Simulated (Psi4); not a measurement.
**HS− (hydrosulfide): HSE06/aug-cc-pVTZ**

Aim: the vertical ionisation energy of HS− (hydrosulfide) at HSE06/aug-cc-pVTZ, from 2 runs. 

The calculation is run with Psi4 1.11.

### 1 Starting point

HS−: 2 atoms, total charge -1, spin state singlet. SMILES: `[SH-]`. The shape is that of a PBE0-D4/def2-TZVPD optimisation.

Bond lengths: S1–H2 1.346 Å.

### 2 Energy and forces at HSE06/aug-cc-pVTZ

input.dat

```
memory 1600 mb

molecule m {
  -1 1
  S      0.574700    -0.187900     0.295500
  H     -0.574700     0.187900    -0.295500
  units angstrom
  symmetry c1
  no_reorient
  no_com
}

set globals {
  basis aug-cc-pVTZ
  puream true
  e_convergence 1e-09
  d_convergence 1e-08
  scf_type pk
  dft_radial_points 99
  dft_spherical_points 590
}

E, wfn = gradient("hse06", return_wfn=True)
oeprop(wfn, "QUADRUPOLE", "MULLIKEN_CHARGES", "MAYER_INDICES", title="HSE06")
```

Command:

```
$ psi4 -n 1 input.dat output.dat
```

output.dat:

```text
[...]
  Running in c1 symmetry.
[...]
  Nuclear repulsion =    6.290522543643841
[...]
  Multiplicity = 1
[...]
  Nalpha       = 9
  Nbeta        = 9
[...]
    Number of basis functions: 73
[...]
   @RKS iter   1:  -398.55641888178877   -1.79374e-01   6.95097e-03 ADIIS/DIIS
[...]
   @RKS iter  10:  -398.71894698223764   -3.46745e-12   1.08129e-09 DIIS
[...]
    Orbital Energies [Eh]
    ---------------------
    Doubly Occupied:
       1A    -88.754377     2A     -7.704027     3A     -5.640532
       4A     -5.634450     5A     -5.634450     6A     -0.425530
       7A     -0.123045     8A      0.012322     9A      0.012322
[...]
  @RKS Final Energy:  -398.71894698223764
   => Energetics <=
    Nuclear Repulsion Energy =              6.2905225436438412
    One-Electron Energy =                -567.9920046053898659
    Two-Electron Energy =                 182.9609514676520234
    DFT Exchange-Correlation Energy =     -19.9784163881436712
    Empirical Dispersion Energy =           0.0000000000000000
    VV10 Nonlocal Energy =                  0.0000000000000000
    Total Energy =                       -398.7189469822376395
[...]
  -Total Gradient:
     Atom            X                  Y                   Z
    ------   -----------------  -----------------  -----------------
       1       -0.000857598002     0.000280394413    -0.000440960873
       2        0.000849500593    -0.000277746924     0.000436797325
[...]
 Multipole Moments:
 ------------------------------------------------------------------------------------
     Multipole            Electronic (a.u.)      Nuclear  (a.u.)        Total (a.u.)
 ------------------------------------------------------------------------------------
 L = 1.  Multiply by 2.5417464519 to convert [e a0] to [Debye]
 Dipole X            :        -17.4377729           16.2903841           -1.1473889
 Dipole Y            :          5.7013355           -5.3261931            0.3751425
 Dipole Z            :         -8.9661770            8.3762111           -0.5899659
 Magnitude           :                                                    1.3436119
 L = 2.  Multiply by 1.3450342976 to convert [e a0^2] to [Debye ang]
 Quadrupole XX       :        -35.1931245           20.0506774          -15.1424471
 Quadrupole XY       :          6.1965211           -6.5556330           -0.3591119
[...]
  Mulliken Charges: (a.u.)
   Center  Symbol    Alpha    Beta     Spin     Total
       1     S     8.50113  8.50113  0.00000 -1.00225
       2     H     0.49887  0.49887  0.00000  0.00225
   Total alpha =  9.00000, Total beta =  9.00000, Total charge = -1.00000
  Mayer Bond Indices:
[...]
```

It took 14 s on 1 thread of Intel Xeon 6975P-C (Granite Rapids), shared host; peak memory 0.71 GiB.

### 3 Doublet neutral HS: the energy at UHSE06/aug-cc-pVTZ

hs.py

```python
import psi4

psi4.set_memory('1600 MB')
psi4.set_num_threads(1)
psi4.set_output_file('hs.out', False)

geom = psi4.geometry("""
0 2
S
H 1 1.345967
units angstrom
symmetry c1
no_reorient
no_com
""")

psi4.set_options({
    'reference': 'uks',
    'puream': True,
    'e_convergence': 1e-09,
    'd_convergence': 1e-08,
    'scf_type': 'pk',
    'dft_radial_points': 99,
    'dft_spherical_points': 590,
    'maxiter': 200,
})

e, wfn = psi4.energy("hse06/aug-cc-pVTZ", return_wfn=True)
psi4.oeprop(wfn, "DIPOLE", "LOWDIN_CHARGES", "MULLIKEN_CHARGES")
print('E =', round(e, 9))
for k, v in sorted(psi4.core.scalar_variables().items()):
    print(f'{k:45s} {v:18.10f}')
```

Command:

```
$ python hs.py
```

hs.out, cut to the lines that bear on the results:

```text
[...]
  Running in c1 symmetry.
[...]
  Nuclear repulsion =    6.290522257024134
[...]
  Multiplicity = 2
[...]
  Nalpha       = 9
  Nbeta        = 8
[...]
    Number of basis functions: 73
[...]
   @UKS iter   1:  -398.60815279641821   -2.31108e-01   3.56675e-03 DIIS/ADIIS
[...]
   @UKS iter  10:  -398.63690254851076   -2.45564e-11   2.75249e-09 DIIS
[...]
   @S^2 Observed:                7.554865935E-01
[...]
  @UKS Final Energy:  -398.63690254851076
   => Energetics <=
    Nuclear Repulsion Energy =              6.2905222570241337
    One-Electron Energy =                -562.7015991435446267
    Two-Electron Energy =                 177.5723593949950896
    DFT Exchange-Correlation Energy =     -19.7981850569853464
    Empirical Dispersion Energy =           0.0000000000000000
    VV10 Nonlocal Energy =                  0.0000000000000000
    Total Energy =                       -398.6369025485107613
[...]
 Multipole Moments:
 ------------------------------------------------------------------------------------
     Multipole            Electronic (a.u.)      Nuclear  (a.u.)        Total (a.u.)
 ------------------------------------------------------------------------------------
 L = 1.  Multiply by 2.5417464519 to convert [e a0] to [Debye]
 Dipole X            :         -0.0000000            0.0000000           -0.0000000
 Dipole Y            :          0.0000000            0.0000000            0.0000000
 Dipole Z            :         -0.9073793            1.2221584            0.3147792
 Magnitude           :                                                    0.3147792
[...]
  Mulliken Charges: (a.u.)
   Center  Symbol    Alpha    Beta     Spin     Total
       1     S     8.60242  7.55348  1.04894 -0.15590
       2     H     0.39758  0.44652 -0.04894  0.15590
   Total alpha =  9.00000, Total beta =  8.00000, Total charge = -0.00000
  Lowdin Charges: (a.u.)
   Center  Symbol    Alpha    Beta     Spin     Total
       1     S     8.00470  7.16612  0.83858  0.82918
       2     H     0.99530  0.83388  0.16142 -0.82918
  Total alpha =  9.00000, Total beta =  8.00000, Total charge =  0.00000
```

Standard output:

```text
E = -398.636902549
CURRENT ENERGY                                   -398.6369025485
CURRENT REFERENCE ENERGY                         -398.6369025485
DD SOLVATION ENERGY                                 0.0000000000
DFT FUNCTIONAL TOTAL ENERGY                      -398.6369025485
DFT TOTAL ENERGY                                 -398.6369025485
DFT VV10 ENERGY                                     0.0000000000
DFT XC ENERGY                                     -19.7981850570
GRID ELECTRONS ALPHA                                9.0000000058
GRID ELECTRONS BETA                                 8.0000000069
GRID ELECTRONS TOTAL                               17.0000000127
NUCLEAR REPULSION ENERGY                            6.2905222570
ONE-ELECTRON ENERGY                              -562.7015991435
PCM POLARIZATION ENERGY                             0.0000000000
PE ENERGY                                           0.0000000000
SCF ITERATION ENERGY                             -398.6369025485
SCF ITERATIONS                                     10.0000000000
SCF TOTAL ENERGY                                 -398.6369025485
TWO-ELECTRON ENERGY                               177.5723593950
XC GRID RADIAL POINTS                              99.0000000000
XC GRID SPHERICAL POINTS                          590.0000000000
XC GRID TOTAL POINTS                           114123.0000000000
```

Run time: 9.9 s. Hardware: 1 thread of Intel Xeon 6975P-C (Granite Rapids), shared host; peak memory 0.71 GiB.

### 4 Outcome

At HSE06/aug-cc-pVTZ:

| quantity | value |
| --- | --- |
| singlet HS−: total energy | -398.71895 Eh |
| singlet HS−: HOMO energy | 0.34 eV |
| singlet HS−: LUMO energy | 3.30 eV |
| singlet HS−: HOMO–LUMO gap (to an unbound level, set by the basis) | 2.96 eV |
| singlet HS−: largest force on an atom | 0.052 eV/Å |
| doublet neutral HS: total energy | -398.63690 Eh |
| doublet neutral HS: dipole moment | 0.80 D |
| doublet neutral HS: HOMO energy (highest over α and β) | -7.08 eV |
| doublet neutral HS: LUMO energy (lowest over α and β) | -4.91 eV |
| doublet neutral HS: ⟨S²⟩ | 0.755 |
| vertical ionisation energy (to the doublet neutral) | 2.233 eV |

**Reading.** The vertical ionisation energy comes to 2.23 eV (51 kcal/mol). The HOMO (singlet HS−) lies at positive energy, 0.34 eV; only total energies tell whether the electron is bound.
